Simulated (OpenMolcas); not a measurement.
# A OpenMolcas job on BH4N2 (SMILES N[B]N)

Wanted: a single-point energy of BH4N2.

Program for the calculation: OpenMolcas 26.06.

## Step 1: The system as given

BH4N2 has 7 atoms, charge 0, and is taken as a doublet. As SMILES, `N[B]N`. Geometry: a GFN2-xTB relaxation, a rough one for these elements and not checked as a minimum.

Bond lengths: N1–B2 1.400 Å, B2–N3 1.400 Å, N1–H4 1.004 Å, N1–H5 1.014 Å, N3–H6 1.014 Å, N3–H7 1.004 Å. Angles: N1–B2–N3 120.9°, B2–N1–H4 124.9°, B2–N1–H5 123.0°, B2–N3–H6 123.0°, B2–N3–H7 124.9°, H4–N1–H5 112.0°, H6–N3–H7 112.0°.

## Step 2: The input as written

File test.inp:

```
* BH4N2 Kohn-Sham DFT

&GATEWAY
  BasLib
  $CurrDir
  Coord
  7
  angstrom
  N       -0.992550       0.095140      -0.701790
  B       -0.021000      -0.743120      -0.143210
  N        0.988920      -0.226540       0.676460
  H       -1.741610      -0.210110      -1.296710
  H       -1.015210       1.096590      -0.544920
  H        1.067340       0.758830       0.902300
  H        1.714100      -0.770790       1.107850
  Basis
  cc-pVDpdZ
  Group
  NoSym
  RF-Input
  PCM-Model
  Solvent=dmso-d6
  End of RF-Input

&SEWARD
  Low

&FFPT
  Dipole
  X 0.005

&SCF
  UHF
  Spin
  2
  KSDFT
  GGA_XC_HCTH_407
  PrOrbitals
  1 1
```

The basis set cc-pV(D+d)Z is read from a file made from the Basis Set Exchange's data (not shown).

Started as:

```sh
$ export MOLCAS_MEM=1860
$ pymolcas test.inp > test.log
```

Output:

```text
--- Start Module: gateway ---

                                              &GATEWAY

                       available to each process: 1.9 GB of memory, 1 thread

  Unrecognized solvent: dmso-d6
 Allowed solvents are:
 WATER
 ACETONITRILE
 METHANOL
 ETHANOL
 ISOQUINOLINE
 QUINOLINE
 CHLOROFORM
 ETHYLETHER
 METHYLENECHLORIDE
 DICHLOROETHANE
 CARBONTETRACHLORIDE
 BENZENE
 TOLUENE
 CHLOROBENZENE
 NITROMETHANE
 HEPTANE
 CYCLOHEXANE
 ANILINE
 ACETONE
 TETRAHYDROFURAN
 DIMETHYLSULFOXIDE
 ARGON
 KRYPTON
 XENON

--- Stop Module: gateway /rc=-6 ---

.########################.
.# Non-zero return code #.
.########################.

    Timing: Wall=0.05 User=0.02 System=0.02
```

Run time: 0.28 s. Hardware: 1 thread of Arm Neoverse V1, shared host.

## Step 3: What went wrong

The run ended with an error.

The telling line is `Unrecognized solvent: dmso-d6`. What is wrong: the input names a solvent that the program doesn't know.
